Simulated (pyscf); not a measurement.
Multi-bond step: HN=SiH–OH + hydrogen chloride (HCl) → H₂N–SiH(OH)–Cl

Gas phase, singlet surface, charge 0. Bonds broken: Cl3–H7, O6–H8. Bonds formed: N1–H8, Si2–Cl3, O6–H7. Optimised with ωB97X-D3(BJ)/def2-SVP in PySCF.

Transition state (Å):

```xyz
8

N     -0.3013     1.6669    -0.2856
Si    -0.0060     0.1145    -0.2804
Cl    -1.9454    -1.4515     0.0811
H     -0.3654     2.3101    -1.0639
H      0.7264    -0.8499    -1.1210
O      0.1462    -0.4745     1.3653
H     -0.9669    -1.1345     1.1494
H      0.0587     0.2720     1.9822
```

One imaginary mode, 845i cm⁻¹; descent along it reached the two sides named.

```tsv
bond	change	reactant side (Å)	saddle	product side
Cl3–H7	breaks	1.293	1.483	2.9
O6–H8	breaks	0.968	0.972	3.0
N1–H8	forms	2.8	2.7	1.014
Si2–Cl3	forms	3.2	2.519	2.088
O6–H7	forms	2.048	1.312	0.963
```

Electronic energies relative to the separated reactants (eV):

| level | barrier | reaction energy | reverse barrier |
|---|---|---|---|
| ωB97X-D3(BJ)/def2-TZVP | 0.25 | -3.56 | 3.81 |
| PBE/def2-TZVP | 0.09 | -3.17 | 3.26 |
| r²SCAN/def2-TZVP | 0.13 | -3.39 | 3.51 |
| B3LYP-D3(BJ)/def2-TZVP | 0.28 | -3.30 | 3.58 |
| PBE0-D3(BJ)/def2-TZVP | 0.13 | -3.47 | 3.60 |
| M06-2X/def2-TZVP | 0.25 | -3.50 | 3.75 |
| ωB97M-D3(BJ)/def2-TZVP | 0.30 | -3.39 | 3.69 |
| HF/def2-TZVP | 0.95 | -3.54 | 4.50 |

With ωB97M-D3(BJ)/def2-TZVP energies and thermal terms (ideal gas, 1 atm, RRHO with modes under 100 cm⁻¹ raised to 100, one conformer, R ln 2 for chiral ones without a mode under 150 cm⁻¹), in eV:

```csv
T (K),ΔH‡,ΔG‡,ΔH,ΔG
298,0.28,0.71,-3.23,-2.82
600,0.27,1.16,-3.22,-2.41
900,0.28,1.60,-3.20,-2.01
1200,0.30,2.03,-3.17,-1.62
```

This saddle turned up in a search for another step; its sides and bond changes are read from the two ends of the descent. HN=SiH–OH lies 0.99 eV over its isomer H₂N–Si:–OH [singlet] (electronic energy, ωB97M-D3(BJ)/def2-TZVP). One saddle was located; it need not be the lowest between these sides.
